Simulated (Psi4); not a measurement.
**BNH2Cl (SMILES N[B]Cl) at UB3LYP/def2-SVP (Cholesky decomposition, cholesky tolerance 1e-05, sweep point 7)**

Aim: the vertical doublet–quartet gap of BNH2Cl at UB3LYP/def2-SVP (Cholesky decomposition, cholesky tolerance 1e-05, sweep point 7), from 2 runs. 

Program for the calculation: Psi4 1.11.

2 further runs of the same task are left out: 2 set aside as unsound or not needed.

### Step 1. Starting point

The species is BNH2Cl (5 atoms), meant as a doublet with charge 0. As SMILES, `N[B]Cl`. The coordinates come from a PBE0-D4/def2-TZVP relaxation. This is one conformer, not always the lowest.

Bond lengths: N1–B2 1.376 Å, B2–Cl3 1.746 Å, N1–H4 1.005 Å, N1–H5 1.010 Å. Angles: N1–B2–Cl3 124.3°, B2–N1–H4 122.3°, B2–N1–H5 123.4°, H4–N1–H5 114.3°.

### Step 2. The energy at UB3LYP/def2-SVP (Cholesky decomposition, cholesky tolerance 1e-05, sweep point 7)

Input file calc.dat:

```
memory 1600 mb

molecule system {
  0 2
  N     -0.63116853     0.77875614    -0.48509270
  B     -0.18594905    -1.02914485     1.33112308
  Cl     2.53828013    -2.88410001     1.48267912
  H     -2.22364073     1.81394811    -0.51608420
  H      0.59677551     1.18126780    -1.89085996
  units bohr
  symmetry c1
}

set reference uks
set puream true
set scf_type cd
set dft_radial_points 99
set dft_spherical_points 590
set cholesky_tolerance 1e-05
set maxiter 150

result, w = energy('b3lyp/def2-SVP', return_wfn=True)
print_variables()
```

On the command line:

```bash
$ psi4 calc.dat calc.out -n 1
```

calc.out:

```text
[...]
  Running in c1 symmetry.
[...]
  Nuclear repulsion =   77.618076106379149
[...]
  Multiplicity = 2
[...]
  Nalpha       = 16
  Nbeta        = 15
[...]
    Number of basis functions: 56
[...]
   @UKS iter   1:  -540.58760339204593   -7.70053e-02   1.31203e-02 ADIIS/DIIS
[...]
   @UKS iter   9:  -540.83077999141710   -3.55075e-08   6.94591e-07 DIIS
[...]
   @S^2 Observed:                7.523859881E-01
[...]
    Orbital Energies [Eh]
    ---------------------
    Alpha Occupied:
       1A   -101.494231     2A    -14.344660     3A     -9.449645
       4A     -7.216102     5A     -7.210160     6A     -7.209860
       7A     -6.807070     8A     -0.882123     9A     -0.823466
      10A     -0.533564    11A     -0.529358    12A     -0.426884
      13A     -0.355167    14A     -0.333101    15A     -0.296230
      16A     -0.195420
    Alpha Virtual:
      17A      0.010831    18A      0.050715    19A      0.095002
      20A      0.147069    21A      0.193313    22A      0.220381
      23A      0.301148    24A      0.301354    25A      0.464970
[...]
  @UKS Final Energy:  -540.83077999141710
   => Energetics <=
    Nuclear Repulsion Energy =             77.6180761063791493
    One-Electron Energy =                -897.9479970263823816
    Two-Electron Energy =                 311.7465433340720438
    DFT Exchange-Correlation Energy =     -32.2474024054858788
    Empirical Dispersion Energy =           0.0000000000000000
    VV10 Nonlocal Energy =                  0.0000000000000000
    Total Energy =                       -540.8307799914171028
[...]
 Multipole Moments:
 ------------------------------------------------------------------------------------
     Multipole            Electronic (a.u.)      Nuclear  (a.u.)        Total (a.u.)
 ------------------------------------------------------------------------------------
 L = 1.  Multiply by 2.5417464519 to convert [e a0] to [Debye]
 Dipole X            :          1.7046757           -1.9437844           -0.2391087
 Dipole Y            :         -2.6443843            3.4036577            0.7592734
 Dipole Z            :          1.8613169           -2.5847534           -0.7234364
 Magnitude           :                                                    1.0756530
[...]
```

Run time: 6 s. Hardware: 1 thread of AMD EPYC 9R45 (Zen 5), shared host; peak memory 0.61 GiB.

### Step 3. The quartet

Input file bclh2n.in:

```
memory 1600 MB

molecule {
  0 4
  N     -0.63116853     0.77875614    -0.48509270
  B     -0.18594905    -1.02914485     1.33112308
  Cl     2.53828013    -2.88410001     1.48267912
  H     -2.22364073     1.81394811    -0.51608420
  H      0.59677551     1.18126780    -1.89085996
  units bohr
  symmetry c1
}

set globals {
  basis def2-SVP
  reference uks
  puream true
  scf_type cd
  dft_radial_points 99
  dft_spherical_points 590
  cholesky_tolerance 1e-05
  maxiter 150
}

E = energy('b3lyp')
print_variables()
```

On the command line:

```bash
$ psi4 bclh2n.in bclh2n.out -n 1
```

bclh2n.out:

```text
[...]
  Running in c1 symmetry.
[...]
  Nuclear repulsion =   77.618076106379149
[...]
  Multiplicity = 4
[...]
  Nalpha       = 17
  Nbeta        = 14
[...]
    Number of basis functions: 56
[...]
   @UKS iter   1:  -540.17357672097489    3.37021e-01   1.53281e-02 ADIIS/DIIS
[...]
   @UKS iter  11:  -540.59800088466943   -4.80304e-09   1.06769e-07 DIIS
[...]
   @S^2 Observed:                3.754876056E+00
[...]
    Orbital Energies [Eh]
    ---------------------
    Alpha Occupied:
       1A   -101.510538     2A    -14.431220     3A     -9.463996
       4A     -7.230117     5A     -7.228184     6A     -7.223124
       7A     -6.738693     8A     -0.959013     9A     -0.834685
      10A     -0.592537    11A     -0.578874    12A     -0.430865
      13A     -0.427489    14A     -0.350280    15A     -0.337858
      16A     -0.171020    17A     -0.068446
    Alpha Virtual:
      18A      0.017832    19A      0.065438    20A      0.139037
      21A      0.192599    22A      0.232764    23A      0.299171
      24A      0.322559    25A      0.456141    26A      0.493943
[...]
  @UKS Final Energy:  -540.59800088466943
   => Energetics <=
    Nuclear Repulsion Energy =             77.6180761063791493
    One-Electron Energy =                -897.2019084076580384
    Two-Electron Energy =                 311.2215310377479796
    DFT Exchange-Correlation Energy =     -32.2356996211385436
    Empirical Dispersion Energy =           0.0000000000000000
    VV10 Nonlocal Energy =                  0.0000000000000000
    Total Energy =                       -540.5980008846694318
[...]
 Multipole Moments:
 ------------------------------------------------------------------------------------
     Multipole            Electronic (a.u.)      Nuclear  (a.u.)        Total (a.u.)
 ------------------------------------------------------------------------------------
 L = 1.  Multiply by 2.5417464519 to convert [e a0] to [Debye]
 Dipole X            :          1.8790773           -1.9437844           -0.0647072
 Dipole Y            :         -2.1956245            3.4036577            1.2080332
 Dipole Z            :          1.1951517           -2.5847534           -1.3896017
 Magnitude           :                                                    1.8424234
[...]
```

It took 6.9 s on 1 thread of AMD EPYC 9R45 (Zen 5), shared host; peak memory 0.61 GiB.

### Step 4. Outcome

At UB3LYP/def2-SVP (Cholesky decomposition, cholesky tolerance 1e-05, sweep point 7):

| quantity | value |
| --- | --- |
| doublet: total energy | -540.83078 Eh |
| doublet: dipole moment | 2.73 D |
| doublet: HOMO energy (highest over α and β) | -5.32 eV |
| doublet: LUMO energy (lowest over α and β) | -1.44 eV |
| doublet: ⟨S²⟩ | 0.752 |
| quartet: total energy | -540.59800 Eh |
| quartet: dipole moment | 4.68 D |
| quartet: HOMO energy (highest over α and β) | -1.86 eV |
| quartet: ⟨S²⟩ | 3.755 |
| vertical energy of the quartet above the doublet | 6.334 eV |

At this shape the quartet lies 6.33 eV (611 kJ/mol) above the doublet.
